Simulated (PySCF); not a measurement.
Gas-phase reaction: 4 AlOH ⇌ 4 Al + 2 H₂O + O₂

Energies from PySCF (xtb for GFN2), thermal terms from the rigid-rotor harmonic-oscillator model, ideal gas at 1 bar. Table values come from the NASA 1993 polynomials. S°(298 K) at PBE0/def2-TZVP differs from the NASA 1993 table for AlOH (+24 J/mol/K); whether the harmonic model or the table's entry is off was not settled. † marks an energy on the PBE0/def2-TZVP geometry and frequencies; other levels use their own. Open shells (unrestricted): Al (multiplicity 2, electronic degeneracy 6), O₂ (multiplicity 3); the rest are closed-shell singlets. GFN2 has no spin-polarisation term. Spin-orbit splitting is ignored; it lowers the true energy and changes the entropy of Al. B3LYP is the form with VWN-RPA correlation. The harmonic model lacks anharmonicity and excited electronic states, which grow with temperature; levels with a mode under 35 cm⁻¹ are left out. Soft modes under 120 cm⁻¹ make the harmonic entropy rough for AlOH. The table's entry may be an old estimate for AlOH (not checked at source).

log10 K (1 bar standard state):

| T (K) | table | B3LYP/def2-TZVP† | GFN2-xTB | HF/def2-TZVP† | M06-2X/def2-TZVP† |
|---|---|---|---|---|---|
| 1000 | -60.7 | -64.6 | -115.2 | -52.7 | -69.9 |
| 1400 | -37.3 | -42.4 | -76.9 | -33.9 | -46.1 |
| 1600 | -30.0 | -35.5 | -65.0 | -28.0 | -38.7 |
| 2000 | -19.8 | -25.8 | -48.3 | -19.8 | -28.4 |
| 2500 | -11.6 | -18.1 | -34.9 | -13.3 | -20.2 |
Ten kJ in ΔG° is worth 0.52 decades in K at 1000 K and 0.21 at 2500 K.
